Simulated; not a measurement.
C$_{4}$H$_{4}$F$_{2}$, SMILES `FC1=CC(F)C1`. Total charge 0; spin multiplicity 1.

```json
{"atom": "F1", "x (Å)": "-1.926", "y (Å)": "1.424", "z (Å)": "-0.140"}
{"atom": "C2", "x (Å)": "-0.852", "y (Å)": "0.664", "z (Å)": "-0.168"}
{"atom": "C3", "x (Å)": "-0.146", "y (Å)": "0.123", "z (Å)": "-1.156"}
{"atom": "C4", "x (Å)": "0.698", "y (Å)": "-0.617", "z (Å)": "-0.157"}
{"atom": "F5", "x (Å)": "2.041", "y (Å)": "-0.306", "z (Å)": "-0.165"}
{"atom": "C6", "x (Å)": "-0.103", "y (Å)": "0.077", "z (Å)": "0.981"}
{"atom": "H7", "x (Å)": "-0.175", "y (Å)": "0.143", "z (Å)": "-2.235"}
{"atom": "H8", "x (Å)": "0.617", "y (Å)": "-1.707", "z (Å)": "-0.172"}
{"atom": "H9", "x (Å)": "-0.662", "y (Å)": "-0.578", "z (Å)": "1.653"}
{"atom": "H10", "x (Å)": "0.507", "y (Å)": "0.776", "z (Å)": "1.556"}
```

Q: List the harmonic frequencies (cm⁻¹, unscaled) at PBE0-D4/def2-TZVP. (Best estimate.)

A: Computed: 140, 344, 471, 479, 488, 685, 813, 866, 972, 1007, 1020, 1075, 1143, 1189, 1213, 1261, 1354, 1374, 1471, 1739, 3078, 3089, 3137, 3264.

Q: Is this a minimum?

A: Yes, all 24 modes are real.

Q: Give the ideal-gas thermochemistry at 298.15 K and 1 bar (rigid rotor, harmonic oscillator; point group C1, symmetry number 1).

A: Zero-point energy 189.5 kJ/mol; H(298) − E = 205.2 kJ/mol; entropy 305.7 J/(mol·K), of which translation 165.0, rotation 109.8, vibration 30.9; G(298) − E = 114.1 kJ/mol.

Q: Rotational constants (cm⁻¹)?

A: 0.3423, 0.07871, 0.06992.

Wall-clock times of runs on this molecule (10 atoms): PBE0-D4/def2-TZVP relaxation, 19 s; PBE0-D4/def2-TZVP vibrational analysis, 1.9 min. They ran on 4 threads of Arm Neoverse V2. The hosts were shared with other jobs. The program was a development build.
